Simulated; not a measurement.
The input, for the program:

```yaml
crystal:
  periodic: [false, false, false]
  atoms:
    - {symbol: Al, position_ang: [0.300000, 0.000000, -0.239400]}
    - {symbol: C, position_ang: [0.000000, 0.000000, -0.289400]}
    - {symbol: N, position_ang: [0.000000, 0.000000, -1.446500]}
basis:
  gaussian: {orbitals: STO-3G}
correlation: {active_space: {ras: {orbitals: [6, 0, 6], electrons: 12, max_holes: 4, max_particles: 4}, fixed_orbitals: true}}
```

```sh
$ dft run in.yaml --threads 1 --pin off --events-out ev --progress --plain --max-ram 2393MiB
```

(1) What does the program do with this input?

Answers

(1) Converged. The input was made wrong on purpose (atoms on top of each other), so the run isn't a sound calculation of what was asked.
```
232 factors; integrals over basis functions are off by at most 2.5e-5 eV
mean field evaluation 1: about -7978.8631 eV, gradient 7.8e1 eV
mean field evaluation 2: about -7979.1178 eV, gradient 7.8e1 eV
mean field evaluation 4: about -7986.9738 eV, gradient 6.8e0 eV
mean field evaluation 8: about -7987.1245 eV, gradient 1.1e-1 eV
mean field evaluation 16: about -7982.0266 eV, gradient 6.1e-2 eV
mean field evaluation 32: about -7982.0170 eV, gradient 2.9e-4 eV
a density is far from that of the atoms, so the factors are made again for it
269 factors; integrals over basis functions are off by at most 6.5e-6 eV
mean field evaluation 64: about -7984.7966 eV, gradient 6.1e0 eV
mean field -7987.12520784 eV, -293.5214375201 hartree, gradient 2.5e-6 eV, S^2 0.000000; 4 other end points of the search recorded, 0 dependent functions left out
reference -7987.12520784 eV, -293.5214375201 hartree; 13, 13 occupied and 6, 6 virtual orbitals, 269 factors
state -7990.68533533 eV, -293.6522697925 hartree
Total energy: -7990.68533533 eV, -293.6522697925 hartree
```

The run behind this (3 atoms in its input) needed 6 s of wall time on one thread of Intel Xeon at 2.5 GHz. The host was shared, so the time is rough. The program was a development build.
